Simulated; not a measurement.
CuCl3: from a trial structure to a relaxed crystal

Computed with DFT PBE, scalar-relativistic, plane waves, PAW. Cutoff 420 eV, Γ-centred k mesh, Gaussian smearing, no spin polarisation in the final step.

The start puts CuCl3 on the A15 structure type (Pm-3n, No. 223), with Cu in place of Si, Cl in place of Cr, at a guessed volume.

```yaml
crystal:
  lattice:
    - [6.31546, 0.00000, 0.00000]
    - [0.00000, 6.31546, 0.00000]
    - [0.00000, 0.00000, 6.31546]
  atoms:
    - { symbol: Cu, position: [0.00000, 0.00000, 0.00000] }
    - { symbol: Cu, position: [0.50000, 0.50000, 0.50000] }
    - { symbol: Cl, position: [0.00000, 0.50000, 0.25000] }
    - { symbol: Cl, position: [0.00000, 0.50000, 0.75000] }
    - { symbol: Cl, position: [0.25000, 0.00000, 0.50000] }
    - { symbol: Cl, position: [0.75000, 0.00000, 0.50000] }
    - { symbol: Cl, position: [0.50000, 0.75000, 0.00000] }
    - { symbol: Cl, position: [0.50000, 0.25000, 0.00000] }
```

Cell and atoms relax at zero pressure; the relaxation can't lower the symmetry of the start. After a coarse first stage the cell is made exact in the group found at 0.06 Å.

The zero of energy is the elements' standard structures at the same level (Cl₂ as a molecule); no fitted shifts are applied.

**Question.** Which crystal results?

**Answer.** It keeps Pm-3n (No. 223). The result has the A15 structure. Conventional cell: a = 5.342 Å. Around Cu lie 12 Cl at 2.99 Å; around Cl lie 2 Cl at 2.67 Å, 4 Cu at 2.99 Å and 8 Cl at 3.27 Å.

```xyz
8
Lattice="5.3423 0.0000 0.0000 0.0000 5.3423 0.0000 0.0000 0.0000 5.3423" Properties=species:S:1:pos:R:3 pbc="T T T"
Cu    0.0000    0.0000    0.0000
Cu    2.6711    2.6711    2.6711
Cl    0.0000    2.6711    1.3356
Cl    0.0000    2.6711    4.0067
Cl    1.3356    0.0000    2.6711
Cl    4.0067    0.0000    2.6711
Cl    2.6711    4.0067    0.0000
Cl    2.6711    1.3356    0.0000
```

**Question.** What are its volume, energy, density and gap?

**Answer.** The volume per atom is 19.06 Å³, the density is 3.70 g/cm³ and the energy over the elements is 0.31 eV/atom. The gap on the 8×8×8 mesh is 0 eV (a metal).

The final run used a 8×8×8 mesh on its 8-atom cell and 0.10 eV smearing. The k mesh leaves about 4 meV/atom of noise in metals. A structure relaxed within its symmetry needn't be a true minimum. The steps took of the order of 4 core-minutes in all.